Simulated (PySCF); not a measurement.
Species: acetyl cyanide, C₃H₃NO.
Bonds: C1–C2, C2–O3 (double), C2–C4, C4–N5 (triple). Hydrogens: H6, H7, H8 on C1.

Level: wB97X-D/pcSseg-2 in PySCF, non-relativistic, on one gas-phase PBE0-D3(BJ)/def2-TZVP geometry that isn't relaxed in the solvent. The solvent is an IEF-PCM continuum (van der Waals radii × 1.2). Specific hydrogen bonds and non-electrostatic terms are outside this model.

Gas phase at wB97X-D/pcSseg-2: HOMO -10.77 eV, LUMO -0.68 eV, dipole 3.58 D.

Task: What does the continuum do to the energy, the frontier levels and the dipole at wB97X-D/pcSseg-2 in chloroform?

Result: 
```json
{"solvent": "chloroform", "ε": "4.711", "E(solvent) − E(gas) (kcal/mol)": "-4.89", "polarisation term (kcal/mol)": "-5.58", "distortion of the solute (kcal/mol)": "0.69", "HOMO (eV)": "-10.69", "LUMO (eV)": "-0.58", "dipole (D)": "4.23"}
```

The polarisation term is half the interaction of the solute with the surface charges that it induces; the rest is the cost of distorting the solute's density. The sum is the electrostatic part of solvation alone.

Task: Which radius a makes the point-dipole formula ΔE = −[(ε − 1)/(2ε + 1)]·μ²/a³ give the value in chloroform, with the gas-phase dipole?

Result: μ = 1.410 au and |ΔE| = 0.00780 Eh give a = 2.38 Å; the farthest nucleus lies 2.63 Å from the centroid of the nuclei, so such a sphere wouldn't even hold the nuclei. The formula assumes a rigid point dipole at the centre of a sphere.

Time: 36 s wall; peak memory 0.86 GiB. Hardware: an Arm Neoverse N1 with one thread, no GPU, on a shared host. This is the whole shielding run at wB97X-D/pcSseg-2 in chloroform, SCF included.

The pairwise dispersion term of wB97X-D wasn't added to the energies; at a given geometry it leaves orbitals and properties as they are.
